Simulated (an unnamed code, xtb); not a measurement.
One start relaxed at several levels (xtb for GFN2-xTB, else the unnamed code in def2-TZVP; correlated levels with the program's default frozen cores; the unnamed code runs restricted): CHCl3, start shape: square planar, trans Cl/Cl, Cl/H.

```xyz
5

C      0.1400    -0.0254    -0.0386
Cl     0.0424     1.3341    -1.2865
Cl    -1.6148     0.2930     0.4454
Cl     0.2375    -1.3849     1.2093
H      1.1949    -0.2168    -0.3296
```
Charge 0, spin multiplicity 1.

MP2 started from a stationary point reached with PBE0-D3(BJ)/def2-TZVP. The start has about C2v symmetry, which a relaxation tends to keep; saddle points are then followed down their imaginary modes, and whether a run stops on one can hang on numerical noise. Bonds are judged by distance (1.2 times the sum of covalent radii, 1.32 for bridging hydrogen, 1.5 where pieces are held stiffly; atoms across a flat four-ring of two O, N, S or halogen bridges, and doubly bridged s-block atoms, are not joined).

| level | first stationary point | lowering from it (kcal/mol) | final structure | point group | C–Cl bonds (Å) | C–H bonds (Å) | lowest mode (cm⁻¹) | rough cost (core-s, shared machine) |
|---|---|---|---|---|---|---|---|---|
| GFN2-xTB | minimum | 0.0 | same bonds, tetrahedral | C3v | 1.769 | 1.091 | 227 | - |
| PBE0-D3(BJ) | saddle of order 2, 1098i, 687i cm⁻¹ | 107.1 | same bonds, tetrahedral | C3v | 1.759 | 1.085 | 261 | 100 |
| MP2 | saddle of order 2, 1357i, 579i cm⁻¹ | 115.0 | same bonds, tetrahedral | C3v | 1.761 | 1.085 | 263 | 300 (from a pre-relaxed start) |

GFN2-xTB: The run left the plane of its flat start without a push: numerical noise or an electronic solution of lower symmetry broke it.
